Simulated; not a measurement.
Species: PH$_{3}$, net charge 0, triplet state. 
Geometry from a B3LYP-D3(BJ)/def2-TZVP optimisation:
```xyz
4

P     -0.0702     0.0069     0.0178
H      0.0448     1.5445     0.0807
H      1.2917    -0.1273    -0.3269
H     -0.2829    -1.5211    -0.0205
```
Charge 0, spin multiplicity 3.

Basis-set convergence of Hartree-Fock and MP2 correlation energies (hartree) with the program. Correlated levels leave the core frozen; radicals and triplets are spin-unrestricted; no spin-orbit term is included. No relativistic terms.

```json
[
 {"basis": "def2-SVPD", "functions": "48", "E(HF)": "-342.25826", "E(corr, MP2)": "-0.12138"},
 {"basis": "def2-TZVPPD", "functions": "99", "E(HF)": "-342.37745", "E(corr, MP2)": "-0.14842"},
 {"basis": "def2-QZVPPD", "functions": "175", "E(HF)": "-342.38746", "E(corr, MP2)": "-0.15902"}
]
```

Task: Extrapolate the correlation energy of the two largest sets (X = 3 and 4) as X^-3.

Result: E(corr) = (64·(-0.15902) - 27·(-0.14842))/37 = -0.1668 Eh, an estimate of the basis-set limit. The largest set recovers 95.4 % of it.
